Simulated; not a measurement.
Input file:

```yaml
crystal:
  periodic: [false, false, false]
  atoms:
    - {symbol: H, position_ang: [-2.246283, 0.000000, 0.000000]}
    - {symbol: H, position_ang: [-0.995283, 0.000000, 0.000000]}
    - {symbol: B, position_ang: [0.174717, 0.000000, 0.000000]}
    - {symbol: H, position_ang: [0.683790, 0.000000, 1.077008]}
    - {symbol: H, position_ang: [0.683790, 0.000000, -1.077008]}
basis:
  gaussian: {orbitals: cc-pVDZ}
magnetization: {spin_polarized: false, initial_magnetization: 1}
correlation: {method: fic_mrcisd_q_relaxed, electrons: outside_noble_gas, active_space: {window: {electrons: 5, orbitals: 4}}}
accuracy: high
scf: {lower_state_search: off}
```

```sh
$ dft run in.yaml --threads 1 --pin off --events-out ev --progress --plain --max-ram 2393MiB
```

The program prints:

```
these checks for a lower state are left out or cut short: stability, starts, cluster_reference, orbital_swaps, neighbouring_geometries, increment
713 factors; integrals over basis functions are off by at most 2.7e-9 eV
mean field evaluation 1: about -729.8984 eV, gradient 1.0e1 eV
mean field evaluation 2: about -729.8983 eV, gradient 1.0e1 eV
mean field evaluation 4: about -730.9502 eV, gradient 1.0e0 eV
mean field evaluation 8: about -730.9708 eV, gradient 5.6e-5 eV
mean field -730.97076887 eV, -26.8626802863 hartree, gradient 1.4e-8 eV, S^2 0.750000; 0 other end points of the search recorded, 0 dependent functions left out
reference -730.97076887 eV, -26.8626802863 hartree; 5, 4 occupied and 29, 30 virtual orbitals, 713 factors
state -731.33970178 eV, -26.8762383207 hartree
contracted CI cycle   1: correlation 0.00000000 eV, 0.0000000000 hartree, residual 1.38e1 eV
contracted CI cycle   2: correlation -2.83194617 eV, -0.1040721022 hartree, residual 2.54e0 eV
contracted CI cycle   3: correlation -2.93879914 eV, -0.1079988765 hartree, residual 8.37e-1 eV
contracted CI cycle   4: correlation -2.95016628 eV, -0.1084166109 hartree, residual 2.61e-1 eV
contracted CI cycle   5: correlation -2.95135739 eV, -0.1084603834 hartree, residual 9.05e-2 eV
contracted CI cycle   6: correlation -2.95150048 eV, -0.1084656421 hartree, residual 3.33e-2 eV
contracted CI cycle   7: correlation -2.95152134 eV, -0.1084664087 hartree, residual 1.20e-2 eV
contracted CI cycle   8: correlation -2.95152407 eV, -0.1084665089 hartree, residual 4.25e-3 eV
contracted CI cycle   9: correlation -2.95152441 eV, -0.1084665215 hartree, residual 1.54e-3 eV
contracted CI cycle  10: correlation -2.95152446 eV, -0.1084665231 hartree, residual 5.05e-4 eV
contracted CI cycle  11: correlation -2.95152446 eV, -0.1084665233 hartree, residual 1.91e-4 eV
contracted CI cycle  12: correlation -2.95152446 eV, -0.1084665233 hartree, residual 7.64e-5 eV
contracted CI cycle  13: correlation -2.95152446 eV, -0.1084665233 hartree, residual 3.12e-5 eV
contracted CI cycle  14: correlation -2.95152446 eV, -0.1084665233 hartree, residual 1.11e-5 eV
state -731.33970178 eV, -26.8762383207 hartree; corrected -734.45361831 eV, -26.9906726422 hartree
Total energy: -734.45361831 eV, -26.9906726422 hartree
Checks for a lower state left out: stability, starts, cluster_reference, orbital_swaps, neighbouring_geometries, increment
```

Ran on 1 thread of Arm Neoverse V2, shared host: 0.6 s wall, 0.09 GiB peak host memory.
